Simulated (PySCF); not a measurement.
Lactonitrile, C₃H₅NO.
InChI=1S/C3H5NO/c1-3(5)2-4/h3,5H,1H3/t3-/m0/s1

Level: CAM-B3LYP/def2-SVPD in PySCF, non-relativistic, on one gas-phase PBE0-D3(BJ)/def2-SVP geometry that isn't relaxed in the solvent. The solvent is an IEF-PCM continuum (Bondi radii, 1.10 Å for H, scaled by 1.2), and excitations are vertical TDDFT with non-equilibrium linear response and a frozen core. The model holds no explicit solvent molecules, cavitation or dispersion.

Gas-phase singlets (H = HOMO, L = LUMO):

```json
{"state": "S1", "E (eV)": "7.407", "λ (nm)": "167", "f": "0.002", "leading configuration": "H→L 20%"}
{"state": "S2", "E (eV)": "7.546", "λ (nm)": "164", "f": "0.015", "leading configuration": "H→L 59%"}
{"state": "S3", "E (eV)": "7.955", "λ (nm)": "156", "f": "0.009", "leading configuration": "H-2→L+1 22%"}
{"state": "S4", "E (eV)": "8.060", "λ (nm)": "154", "f": "0.001", "leading configuration": "H-2→L+3 13%"}
{"state": "S5", "E (eV)": "8.625", "λ (nm)": "144", "f": "0.008", "leading configuration": "H→L+1 30%"}
```

Task: What are the lowest 5 singlets in chloroform (ε = 4.711)?

Result: 
| state | E (eV) | λ (nm) | f | leading configuration | change by rank (eV) |
| --- | --- | --- | --- | --- | --- |
| S1 | 7.452 | 166 | 0.003 | H→L 29% | +0.045 |
| S2 | 7.666 | 162 | 0.020 | H→L 55% | +0.120 |
| S3 | 8.009 | 155 | 0.012 | H-2→L+1 24% | +0.054 |
| S4 | 8.125 | 153 | 0.003 | H-2→L+2 32% | +0.065 |
| S5 | 8.612 | 144 | 0.009 | H→L+1 53% | -0.013 |

Task: How does the list change in dimethylsulfoxide (ε = 46.83)?

Result: 
```json
{"state": "S1", "E (eV)": "7.459", "λ (nm)": "166", "f": "0.004", "leading configuration": "H→L 34%", "change by rank (eV)": "+0.052"}
{"state": "S2", "E (eV)": "7.700", "λ (nm)": "161", "f": "0.020", "leading configuration": "H→L 51%", "change by rank (eV)": "+0.154"}
{"state": "S3", "E (eV)": "8.023", "λ (nm)": "155", "f": "0.013", "leading configuration": "H-2→L+1 22%", "change by rank (eV)": "+0.068"}
{"state": "S4", "E (eV)": "8.148", "λ (nm)": "152", "f": "0.003", "leading configuration": "H-2→L+2 31%", "change by rank (eV)": "+0.088"}
{"state": "S5", "E (eV)": "8.608", "λ (nm)": "144", "f": "0.012", "leading configuration": "H→L+1 58%", "change by rank (eV)": "-0.017"}
```

Task: The ground-state energy changes by -0.406 eV from gas to dimethylsulfoxide. By how much does the total energy of gas-phase S2 change?

Result: E(S2) = E(S0) + excitation energy, so it changes by -0.406 + 0.154 = -0.252 eV: it is lowered less than the ground state, which is what a blue shift means. This is the vertical state, with the slow part of the continuum still set for S0.

Task: How do the frontier levels move from gas to dimethylsulfoxide?

Result: 
```
orbital  gas (eV)  solvent (eV)  change (eV)
 LUMO+2      1.76          1.80        +0.04
 LUMO+1      1.32          1.51        +0.19
   LUMO      0.65          1.00        +0.35
   HOMO    -10.60        -10.37        +0.23
 HOMO-1    -11.09        -11.11        -0.02
 HOMO-2    -11.47        -11.56        -0.09
 HOMO-3    -12.01        -11.93        +0.08
```

The HOMO–LUMO gap goes from 11.25 to 11.37 eV. Rows go by rank; for HOMO-3, LUMO, LUMO+1 and LUMO+2 the atom shares or the degeneracy differ between the runs, so the row needn't follow one orbital.

Rough CPU time on one thread of a shared machine: about 15 s. This is the whole response run at CAM-B3LYP/def2-SVPD in dimethylsulfoxide, SCF included.

The values belong to the conformer `[CH3:1][C@H:2]([OH:3])[C:4]#[N:5]`: H–O3–C2–C1 -60°.

Timing: 3 timed runs behind this (TDDFT CAM-B3LYP/def2-SVPD; inputs of 10 atoms) took 15 to 18 s of wall time each, on one thread (processor not recorded).
